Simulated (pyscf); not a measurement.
HF (SMILES F) + F–CH•–SiH₃ (SMILES F[CH][SiH3]) -> F–CH₂–F (SMILES FCF) + SiH₃• (SMILES [SiH3]), a concerted two-bond exchange (doublet surface; F–H, C–Si broken, C–F, C–H formed). Structures and frequencies: ωB97X-D3(BJ)/def2-SVP in PySCF. Energies in eV from the separated reactants.

Small-basis levels: PySCF, no dispersion term, spherical d functions. Open shells are spin-unrestricted. 

Q: In single points MP2/6-31G* puts the saddle at 2.27 eV and the reaction energy at -0.51 eV. Should these be trusted to within a few kcal/mol? Compare with ωB97M-D3(BJ)/def2-TZVP.

A: ωB97M-D3(BJ)/def2-TZVP gives ΔE‡ = 1.95 eV and ΔE = +0.03 eV. MP2/6-31G* lies 0.32 eV over it in the barrier and 0.55 eV under it in the reaction energy, so on this step it does not hold to within 0.13 eV. ωB97M-D3(BJ)/def2-TZVP has limits of its own. One saddle was located; it need not be the lowest between these sides.
